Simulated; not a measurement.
Structure relaxation of Sc2Pt

All numbers below come from DFT PBE, scalar-relativistic, plane waves, PAW. Cutoff 420 eV, Γ-centred k mesh, Gaussian smearing, no spin polarisation in the final step.

A relaxed cell is given with its space group left out.

```xyz
3
Lattice="0.0000 3.2318 3.2318 3.2318 0.0000 3.2318 3.2318 3.2318 0.0000" Properties=species:S:1:pos:R:3 pbc="T T T"
Sc    4.8477    4.8477    4.8477
Sc    1.6159    1.6159    1.6159
Pt    0.0000    0.0000    0.0000
```

Energies over the elements count from the elements' standard structures at the same level, with no empirical corrections.

(1) What space group does it have?

(2) What is its formation energy per atom?

(3) Is it a metal?

Results:

(1) Fm-3m (No. 225). Conventional cell: a = 6.464 Å. Sc is coordinated by 4 Pt at 2.80 Å and 6 Sc at 3.23 Å; Pt has 8 Sc at 2.80 Å.

(2) -0.84 eV/atom.

(3) Yes, bands cross the Fermi level on the 12×12×12 mesh.

The final run used a 12×12×12 mesh on its 3-atom cell and 0.10 eV smearing. The k mesh leaves about 4 meV/atom of noise in metals. Spin–orbit coupling is left out. The cell came from a trial start, so Sc2Pt may not exist in this structure.

Cost: 3 runs of about 2.3 core-minutes in all, on Arm Neoverse N1 (shared hosts).